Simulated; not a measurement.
Task: a relaxed scan of one distance of H3MgNO, SMILES [NH2][Mg][OH], with the program, Python API. Give the script and its output. Level of theory (for the species named): B3LYP, def2-SVP basis, multiplicity 1.

```
atom    x (Å)    y (Å)    z (Å)
   N  -1.1979   0.0471  -1.1289
  Mg   0.2965  -0.4400   0.1478
   O   1.7544  -0.9439   1.3746
   H  -0.7952   0.8436  -1.7766
   H  -1.9816   0.5368  -0.5727
   H   1.9659  -0.1077   1.9095
```

`relaxed_scan.py`
```python
# -*- coding: utf-8 -*-
"""Relaxed scan of one distance in H3MgNO."""

import dft as az
import numpy as np

BASIS = "def2-SVP"
XC = "B3LYP"

GEOMETRY = """
N    -1.19790    0.04710   -1.12890
Mg    0.29650   -0.44000    0.14780
O     1.75440   -0.94390    1.37460
H    -0.79520    0.84360   -1.77660
H    -1.98160    0.53680   -0.57270
H     1.96590   -0.10770    1.90950
"""

geometry = az.Crystal.molecule()
for line in GEOMETRY.strip().splitlines():
    symbol, *xyz = line.split()
    geometry = geometry.atom(symbol, [float(v) for v in xyz])

setup = geometry.calculation().basis(gaussian=BASIS).functional(XC)
symbols = [site.symbol for site in geometry.cartesian_sites]
pairs = [(0, 1), (0, 3), (0, 4), (1, 2), (2, 5)]
print("held (A)   E (eV)        ", "  ".join(f"{symbols[i]}{i}-{symbols[j]}{j}" for i, j in pairs))
for length in [0.99, 1.08, 1.16, 1.29, 1.46]:
    report = setup.relax(constraints=[az.DistanceConstraint((0, 4), at=length)], force_tolerance=0.02, max_steps=60).run().report
    xyz = np.array(report["positions_ang"])
    print(f"{length:6.2f} {report['free_energy_ev']:14.5f}  ", "  ".join(f"{np.linalg.norm(xyz[i] - xyz[j]):.3f}" for i, j in pairs))
```

```console
$ python relaxed_scan.py
held (A)   E (eV)         N0-Mg1  N0-H3  N0-H4  Mg1-O2  O2-H5
DeckWarning: relax.constraints: the input's atoms, or those drawn, lie off the distances that are held; a relaxation that starts there is brought onto them ahead of its first SCF, by positions alone, [...]
  0.99    -9027.81298   1.889  1.018  0.990  1.768  0.954
  1.08    -9027.75616   1.887  1.018  1.080  1.768  0.954
  1.16    -9027.49958   1.885  1.017  1.160  1.767  0.954
  1.29    -9026.88569   1.891  1.019  1.290  1.767  0.954
  1.46    -9026.00605   1.919  1.023  1.460  1.766  0.954
```
(Warnings from the package without file and line, shortened, repeats left out.)

Reading the output:
- Total energies depend on the basis set; only differences at equal settings carry meaning.
- The energies are electronic: no zero-point or thermal terms, and the basis set is short of its limit.
- b3lyp holds the VWN-RPA fit, as in Gaussian; the form of ORCA and Turbomole is b3lyp5.
- It ran for 3 min on 1 thread of AMD EPYC 7R43 64-Core Processor (Zen 3), with other jobs on the host, peak memory 0.21 GiB.
